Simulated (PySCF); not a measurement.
# doublet [CH6N]2+: levels of theory compared

We compute a comparison of 6 runs (U-wB97X/def2-TZVP, UB3LYP/def2-TZVP, UCAM-B3LYP/def2-TZVP, UPBE/def2-TZVP, UPBE0/def2-TZVP, UCCSD(T)/def2-TZVP) of doublet [CH6N]2+. Input form: a Python script.

The calculation is run with PySCF 2.14.0.

## (1) The molecule

[CH6N]2+: 8 atoms, total charge +2, spin state doublet. SMILES of the parent species: `C[NH3+]`. Geometry: relaxed at PBE0-D4/def2-TZVP. That shape belongs to the parent species and isn't relaxed for this state.

Bond lengths: C1–N2 1.497 Å, C1–H3 1.087 Å, C1–H4 1.088 Å, C1–H5 1.087 Å, N2–H6 1.023 Å, N2–H7 1.023 Å, N2–H8 1.023 Å. Some angles: C1–N2–H6 111.4°, C1–N2–H7 111.4°, C1–N2–H8 111.4°, N2–C1–H3 108.5°, N2–C1–H4 108.5°, N2–C1–H5 108.5°, H6–N2–H7 107.4°, H6–N2–H8 107.4°, H7–N2–H8 107.4°, H3–C1–H4 110.4°.

## (2) The energy at U-wB97X/def2-TZVP (run 1)

File job.py:

```python
from pyscf import gto, dft

mol = gto.Mole()
mol.atom = '''
C     -0.225100     0.293000    -0.663400
N      0.218700    -0.284600     0.644500
H     -0.041000    -0.440800    -1.444600
H     -1.286800     0.519400    -0.597800
H      0.345600     1.199300    -0.851500
H      0.065500     0.371300     1.413900
H      1.214900    -0.515300     0.632300
H     -0.291800    -1.142300     0.866700
'''
mol.spin = 1
mol.charge = 2
mol.verbose = 3
mol.basis = 'def2-tzvp'
mol.max_memory = 1860
mol.build()

mf = dft.UKS(mol, xc='wb97x')
mf.grids.level = 5
mf.conv_tol = 1e-10
mf.kernel()
if not mf.converged:
    mf = mf.newton().run(mf.mo_coeff, mf.mo_occ)

etot = mf.e_tot
print('E(%s) = %.9f' % ('WB97X', etot))
```

Started as:

```
OMP_NUM_THREADS=1 python job.py
```

Output:

```text
WARN: HOMO -0.428723495167272 >= LUMO -0.428723495167271

converged SCF energy = -95.4707292342922  <S^2> = 0.75369455  2S+1 = 2.0036911
E(WB97X) = -95.470729234
```

It took 75 s on 1 thread of Arm Neoverse V1, shared host; peak memory 0.49 GiB.

## (3) A single-point energy at UB3LYP/def2-TZVP (run 2)

File input.py:

```python
from pyscf import gto, dft

system = gto.M(
    atom='''
C       -0.225100       0.293000      -0.663400
N        0.218700      -0.284600       0.644500
H       -0.041000      -0.440800      -1.444600
H       -1.286800       0.519400      -0.597800
H        0.345600       1.199300      -0.851500
H        0.065500       0.371300       1.413900
H        1.214900      -0.515300       0.632300
H       -0.291800      -1.142300       0.866700
''',
    spin=1,
    max_memory=1860,
    verbose=4,
    basis='def2-tzvp',
    charge=2,
)

mf = dft.UKS(system)
mf.xc = 'b3lyp'
mf.conv_tol = 1e-10
mf.grids.level = 5
mf.kernel()
if not mf.converged:
    mf = mf.newton().run(mf.mo_coeff, mf.mo_occ)

e_final = mf.e_tot
print('Final energy', e_final)
```

Started as:

```
OMP_NUM_THREADS=1 python input.py
```

Output:

```text
PySCF version 2.14.0

[... 56 lines left out ...]
WARN: beta  nocc = 8  HOMO -0.420857952434316 >= LUMO -0.42080831959158
[... 1 line left out ...]
WARN: HOMO -0.420808319591577 >= LUMO -0.42080831959158
[... 82 lines left out ...]
converged SCF energy = -95.5042599872346  <S^2> = 0.75387406  2S+1 = 2.0038703
Final energy -95.50425998723458
```

Wall time 53 s (1 thread of Arm Neoverse V1, shared host); peak memory 0.49 GiB.

Runs 3 to 5 aren't shown in full; the table further down has their settings and results.

## (4) The energy at UCCSD(T)/def2-TZVP (run 6)

File input.xyz:

```xyz
8
CH6N
C     -0.225100     0.293000    -0.663400
N      0.218700    -0.284600     0.644500
H     -0.041000    -0.440800    -1.444600
H     -1.286800     0.519400    -0.597800
H      0.345600     1.199300    -0.851500
H      0.065500     0.371300     1.413900
H      1.214900    -0.515300     0.632300
H     -0.291800    -1.142300     0.866700
```

File input.py:

```python
from pyscf import gto, cc

mol = gto.M(
    atom='input.xyz',
    verbose=4,
    spin=1,
    charge=2,
    max_memory=1860,
    basis='def2-tzvp',
)

myscf = mol.UHF()
myscf.conv_tol = 1e-10
myscf.kernel()
if not myscf.converged:
    myscf = myscf.newton().run(myscf.mo_coeff, myscf.mo_occ)

mycc = cc.CCSD(myscf, frozen=2)
mycc.kernel()
e_t = mycc.ccsd_t()
e_final = mycc.e_tot + e_t
print('Final energy', e_final)
```

Started as:

```
OMP_NUM_THREADS=1 python input.py
```

Output:

```text
PySCF version 2.14.0

[... 42 lines left out ...]
WARN: beta  nocc = 8  HOMO -0.424270622924405 >= LUMO -0.424209063963476
[... 110 lines left out ...]
converged SCF energy = -94.890380435788  <S^2> = 0.7657315  2S+1 = 2.0156701
[... 12 lines left out ...]
Init t2, MP2 energy = -0.347390858269982
[... 23 lines left out ...]
UCCSD converged
[... 2 lines left out ...]
Final energy -95.28112840554748
```

Wall time 2.9 min (1 thread of Arm Neoverse V1, shared host); peak memory 3.9 GiB.

## (5) All runs side by side

| run | level | integration grid | frozen core orbitals | energy (Eh) | HOMO energy (eV) | LUMO energy (eV) | ⟨S²⟩ | wall time |
| --- | --- | --- | --- | --- | --- | --- | --- | --- |
| 1 | U-wB97X/def2-TZVP | 5 | – | -95.470729 | -28.69 | -21.11 | 0.754 | 75 s |
| 2 | UB3LYP/def2-TZVP | 5 | – | -95.504260 | -25.90 | -23.77 | 0.754 | 53 s |
| 3 | UCAM-B3LYP/def2-TZVP | 5 | – | -95.444112 | -27.64 | -22.15 | 0.755 | 80 s |
| 4 | UPBE/def2-TZVP | 5 | – | -95.376371 | -24.59 | -24.49 | 0.752 | 44 s |
| 5 | UPBE0/def2-TZVP | 5 | – | -95.384534 | -26.13 | -23.39 | 0.755 | 47 s |
| 6 | UCCSD(T)/def2-TZVP | – | 2 | -95.281128 | -30.03 | -18.36 | 0.766 | 2.9 min |

## (6) Summary of results

```
                                                         quantity         value
                                              run 6: total energy  -95.28113 Eh
run 6: HOMO energy (Hartree–Fock orbitals) (highest over α and β)     -30.03 eV
 run 6: LUMO energy (Hartree–Fock orbitals) (lowest over α and β)     -18.36 eV
               run 6: correlation energy (2 core orbitals frozen)    -390.7 mEh
                                            run 6: (T) correction    -12.22 mEh
                         run 6: ⟨S²⟩ of the reference determinant         0.766
                                             run 6: T1 diagnostic         0.017
```

**Reading.** Totals of different functionals can't be ranked against each other. All runs together took 7.9 min, the longest 2.9 min.
